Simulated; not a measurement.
Reactions of `CC=C(O)F`.

Calculated with an electronic-structure code (gas phase, PBE0-D4/def2-TZVP geometries, no zero-point term in ΔE). CCSD(T)/CBS adds triple-zeta CCSD(T) − MP2 to the extrapolated MP2 energy (def2 sets, frozen cores). This one scheme is used for every species, atoms too. For atomizations the MP2-based limit and the directly extrapolated one differ by several kJ/mol either way, and by 10 to 25 for some Ge, Se and Sn compounds, so smaller differences from it don't rank the levels. Double bonds are as drawn, so ΔE can hold a change between cis and trans. No spin–orbit coupling; open shells (•) take unrestricted orbitals. Spin–orbit coupling would lower the free atoms: a little for C, F, O. Each species was taken in one conformer, which may not be the lowest.

Task: Order these by ΔE at CCSD(T)/CBS, lowest first. (Estimate.)
A. `C/C=C(\O)F` + H₂O → `O/C=C(\O)F` + CH₄
B. `C/C=C(\O)F` → 3 C• + F• + 5 H• + O•
C. `C/C=C(\O)F` → `[CH2]` (triplet) + `C=C(O)F`
D. `C/C=C(\O)F` + H₂ → `C/C=C/O` + H–F
E. `C/C=C(\O)F` → `C/C(F)=C\O`
F. `C/C=C(\O)F` → `C=CC(O)F`
G. `C/C=C(\O)F` → `OC1(F)CC1`
H. `C/C=C(\O)F` → `FCC1CO1`

Result: D (-0.85 eV), F (+0.02 eV), E (+0.28 eV), G (+0.42 eV), A (+0.52 eV), H (+0.92 eV), C (+4.56 eV), B (+42.30 eV).

Largest T1 diagnostic: 0.012, for `O/C=C(\O)F`.

Wall-clock times of runs on species here (2 to 10 atoms): PBE0-D4/def2-TZVP relaxation (13 runs), 0.15 to 85 s each; PBE0-D4/def2-TZVP vibrational analysis (10 runs), 0.15 s to 4.1 min each. They ran on 2 to 4 threads of various AMD EPYC, Arm Neoverse and Intel Xeon processors (where recorded). Some hosts were shared with other jobs. The program was a development build.
